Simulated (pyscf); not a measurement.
# Addition across a multiple bond or ene-type step: `[O]=[Hf]=[O]` + `[H][H]` -> `[OH][Hf][OH]` [singlet]

Gas phase, singlet surface, charge 0. Bonds broken: H4–H5. Bonds formed: O1–H4, O3–H5. PySCF, gas phase, ωB97X-D3(BJ)/def2-SVP geometries.

Transition state (Å):

```xyz
5

O     -0.4228     0.5396    -1.5402
Hf     1.3713     0.7886    -1.2532
O      1.2359     0.2132     0.4834
H     -0.7757     0.0753    -0.2804
H     -0.1228    -0.0524     0.5129
```

One imaginary mode, 2885i cm⁻¹; descent along it reached the two sides named.

```tsv
bond	change	reactant side (Å)	saddle	product side
H4–H5	breaks	0.760	1.035	5.3
O1–H4	forms	2.8	1.388	0.957
O3–H5	forms	2.8	1.385	0.957
```

Electronic energies relative to the separated reactants (kcal/mol):

| level | barrier | reaction energy | reverse barrier |
|---|---|---|---|
| ωB97X-D3(BJ)/def2-TZVP | 53.2 | -52.6 | 105.8 |
| PBE/def2-TZVP | 36.0 | -37.7 | 73.7 |
| r²SCAN/def2-TZVP | 44.0 | -37.8 | 81.8 |
| B3LYP-D3(BJ)/def2-TZVP | 42.9 | -49.4 | 92.4 |
| PBE0-D3(BJ)/def2-TZVP | 43.9 | -49.8 | 93.8 |
| M06-2X/def2-TZVP | 48.3 | -60.8 | 109.0 |
| ωB97M-D3(BJ)/def2-TZVP | 50.2 | -58.0 | 108.2 |
| HF/def2-TZVP | 76.7 | -79.7 | 156.4 |

With ωB97M-D3(BJ)/def2-TZVP energies and thermal terms (ideal gas, 1 atm, RRHO with modes under 100 cm⁻¹ raised to 100, one conformer, R ln 2 for chiral ones without a mode under 150 cm⁻¹), in kcal/mol:

```csv
T (K),ΔH‡,ΔG‡,ΔH,ΔG
298,49.0,57.1,-52.1,-44.4
600,48.5,65.6,-52.1,-36.6
900,48.7,74.1,-51.8,-28.9
1200,49.0,82.5,-51.4,-21.3
```

From the product side, [O=Hf–OH]• + H• lies, by one bond made or cut, 35.5 kcal/mol under this saddle at ωB97M-D3(BJ)/def2-TZVP. The other spin state of HO–Hf–OH [singlet] is not in these data. One saddle was located; it need not be the lowest between these sides. A restricted solution here is unstable towards spin polarisation, so biradical character is likely and single-reference numbers are less safe. Elements past Kr carry the def2 core potentials, without spin-orbit coupling.
